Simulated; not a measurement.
in.yaml

```yaml
crystal:
  periodic: [false, false, false]
  atoms:
    - {symbol: Ga, position_ang: [0.000012, -0.128408, 2.216041]}
    - {symbol: N, position_ang: [0.000052, 0.027110, 0.291499]}
    - {symbol: N, position_ang: [0.000009, -0.304058, -0.883846]}
    - {symbol: H, position_ang: [-0.000074, 0.405356, -1.623694]}
basis:
  gaussian: {orbitals: def2-SVP, point_charges: [{charge: 1.00, position_ang: [4.096, 0.558, 0.169]}]}
total_charge: 1
correlation: {active_space: {window: {electrons: 3, orbitals: 3}}}
magnetization: {spin_polarized: true, initial_magnetization: 1}
```

```sh
$ dft run in.yaml --threads 1 --pin off --events-out ev --progress --plain --max-ram 2393MiB
```

Q: How does this run end?

A: Refused. The input was made wrong on purpose (active space on unrestricted orbitals), so the run isn't a sound calculation of what was asked.
```
Error: invalid value for `correlation.active_space`: it starts from restricted Hartree–Fock orbitals; set hamiltonian.xc: hf without magnetization.spin_polarized
```

Time and hardware: the calculation behind this (4 atoms in its input) lasted 0.03 s of wall time on one thread of Arm Neoverse V2. The host was shared, and the program was a development build.
